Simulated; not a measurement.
PH$_{2}$⁺, singlet along the scale of all distances

Starting geometry (PBE0/def2-TZVP stationary point for this spin, not checked as a minimum):

```yaml
atoms:
  - { symbol: P, position_ang: [0.0000, -0.0608, 0.0000] }
  - { symbol: H, position_ang: [0.0000, 0.9346, -1.0256] }
  - { symbol: H, position_ang: [0.0000, 0.9346, 1.0256] }
```

From there all distances are scaled together; atoms are numbered as listed. Energies are in kJ/mol, counted from the starting geometry at the same level.

Basis cc-pVDZ. Correlated methods freeze the noble-gas cores. Prefix R: restricted or restricted open-shell reference.

Full CI is exact within this basis and frozen core; it isn't the basis-set limit.

```
scale of all distances  full CI  unpaired electrons (full CI)  error RHF  error RMP2  error CISD  error RCCSD  error BCCD(T)  error CISDTQ
                 0.886     78.1                          0.07       -9.5        -4.0        -2.3         -1.0           -0.2          -0.1
                 1.000      0.0                          0.08        0.0         0.0         0.0          0.0            0.0           0.0
                 1.112     36.5                          0.09       13.8         6.3         3.5          1.4            0.3           0.1
                 1.295    183.1                          0.17       48.3        23.5        13.5          5.2            1.2           0.6
                 1.482    343.3                          0.39      102.2        51.7        31.9         11.4            2.2           1.7
                 1.721    496.9                          1.12      198.1       102.0        71.5         22.7            1.7           4.9
                 2.025    596.2                          2.64      346.7       172.5       143.2        34.1*         -17.6*          12.4
                 2.399    633.2                          3.72      520.9       225.8       231.0        28.0*         -85.3*          21.3
```

An asterisk marks runs whose energy the program itself flagged as in doubt.

Unpaired electrons are Σ n²(2−n)² over natural occupations. Errors are those of relative energies. In total energy the starting point itself misses full CI by: RHF 340.3, RMP2 85.7, CISD 21.9, RCCSD 8.4, BCCD(T) 1.9, CISDTQ 0.4 kJ/mol.

Spread of the error over the points with a reference, to 2.399 (largest less smallest): CISDTQ 21.4, RCCSD 35.1, BCCD(T) 87.5, RMP2 229.8, CISD 233.3, RHF 530.3 kJ/mol.

Going outwards, the relative energy of RHF first misses by more than 4.2 kJ/mol (1 kcal/mol) at 1.112.

Going outwards, the relative energy of RMP2 first misses by more than 4.2 kJ/mol (1 kcal/mol) at 1.112.

Going outwards, the relative energy of CISD first misses by more than 4.2 kJ/mol (1 kcal/mol) at 1.295.

Going outwards, the relative energy of BCCD(T) first misses by more than 4.2 kJ/mol (1 kcal/mol) at 2.025.

Going outwards, the relative energy of CISDTQ first misses by more than 4.2 kJ/mol (1 kcal/mol) at 1.721.

BCCD(T) turns over: its perturbative term grows as the gap closes, and it ends 85.3 kJ/mol too low at 2.399. CISD is cut at a fixed excitation level from one determinant, and lies 231.0 kJ/mol too high at 2.399. CISDTQ is cut at a fixed excitation level from one determinant, and lies 21.3 kJ/mol too high at 2.399. RHF keeps both spins in the same orbitals, so it can't give open-shell fragments and ends 520.9 kJ/mol too high at 2.399.

Run times: 200 timed runs behind this (inputs of 3 atoms) needed 0.39 to 60 s of wall time each (median 2.7 s), on one thread of Intel Xeon at 2.5 GHz. For example: BCCD(T)/cc-pVDZ (8 runs), 0.67 to 7 s each; PBE0/cc-pVDZ (16 runs), 0.39 to 13 s each; PBE/cc-pVDZ (8 runs), 1.1 to 12 s each. Launch command: `dft run in.yaml --threads 1 --pin off --events-out ev --progress --plain --max-ram 2393MiB`. The times give a sense of scale, and aren't a controlled comparison. The hosts were shared, so the times are rough. The program was a development build.
